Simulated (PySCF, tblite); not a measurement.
**bromotrifluoromethane (CBrF₃): geometry, infrared bands**

Wanted: the infrared bands of bromotrifluoromethane (CBrF₃) (`FC(F)(F)Br`), by calculation.

Computed with tblite 0.8.0 and PySCF 2.14.0, on a single molecule in the gas phase. Atoms count from 0, in the outputs and in this text.

3 further runs of the same task are left out: 2 for a faulty analytic Hessian, 1 set aside as unsound or not needed.

## 1. The starting structure

5 atoms, charge 0, multiplicity 1; geometry from: start built from the parent or by distance geometry.

Bonds of the start (Å): F0–C1 1.35, C1–F2 1.39, C1–F3 1.39, C1–Br4 1.95.

## 2. Geometry optimisation with GFN2-xTB

Job settings and geometry (Å):

```
{"job": {"kind": "relax", "xc": "GFN2-xTB", "basis": "xTB"}, "charge": 0, "multiplicity": 1}
F     -0.576500    -0.633100    -1.133700
C     -0.120700    -0.013700    -0.019300
F     -0.605400    -0.618800     1.139200
F     -0.505600     1.322100    -0.036400
Br     1.825500    -0.050800     0.015800
```

Command:

```sh
OMP_NUM_THREADS=1 python redox_run.py task.json out
```

One launch serves the whole session: the jobs run in the order shown.

**Question.** This job is followed by: GFN2-xTB harmonic vibrations, gas phase; PBE-D3(BJ)/def2-SVP geometry optimisation, gas phase. What will the session give for the following? strongest single infrared mode (GFN2-xTB); zero-point energy (GFN2-xTB); point group; rotational constants (main isotopes).

The runs gave:

```
                                 quantity                  value
strongest single infrared mode (GFN2-xTB)  1120 cm⁻¹, 326 km/mol
             zero-point energy (GFN2-xTB)           8.1 kcal/mol
                              point group                    C3v
     rotational constants (main isotopes)   5.63, 2.04, 2.04 GHz
```

In words: The optimisation took 11 steps and gained 0.263 eV; among the close pairs (by a distance rule), C1–F2 changed most, from 1.394 to 1.319 Å (GFN2-xTB). All 9 modes are real, so the xTB geometry is a minimum. Unscaled tight-binding wavenumbers are off by several per cent, some by more. Its intensities can rank the bands wrongly. Over 3 steps the energy fell by 0.024 eV; of the close pairs, C1–Br4 changed most, 1.940 to 1.958 Å (PBE/def2-SVP). No frequency check was run at this level, so the end point may be a saddle.

Wall times with 5 atoms in the input: PBE-D3(BJ)/def2-SVP geometry optimisation in PySCF, 12 s, on one thread of Arm Neoverse V1. Each time covers all that its run computed. The hosts were shared with other jobs, which can slow a run.
